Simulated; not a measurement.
Compare A (`C=C=NCS`) with its isomer B (`C=C/N=C/S`).

Computed with an electronic-structure code on PBE0-D4/def2-TZVP structures; ΔE is electronic, products minus reactants. CBS: MP2 limit from def2 TZ/QZ plus the TZ coupled-cluster correction, frozen cores. Functionals use def2-TZVPP. B3LYP here is the variant with VWN-RPA as its local correlation; programs differ in this. Each species was taken in one conformer, which may not be the lowest.

Task: Which is lower in electronic energy at CCSD(T)/CBS, and by how much? (Best estimate.)

Result: The calculation gave: B, by 48.8 kJ/mol.

Task: Give E(B) − E(A) in kJ/mol with B3LYP-D4, PBE0-D4, r2SCAN-D4, PBE-D4, MP2/def2-TZVPP, ωB97M-V, HF/def2-TZVPP. (Best estimate.)

Result: the program gave: B3LYP-D4 -44.9, PBE0-D4 -43.8, r2SCAN-D4 -45.1, PBE-D4 -45.0, MP2/def2-TZVPP -44.5, ωB97M-V -40.0, HF/def2-TZVPP -43.4. None reverses the order clearly.

Largest T1 diagnostic: 0.013.

Wall-clock times of runs on species here: CCSD(T)/def2-TZVPP single point (2 runs), 81 s to 1.7 min each. They ran on 4 threads of Arm Neoverse V1 or Arm Neoverse V2. Shared hosts; development build.
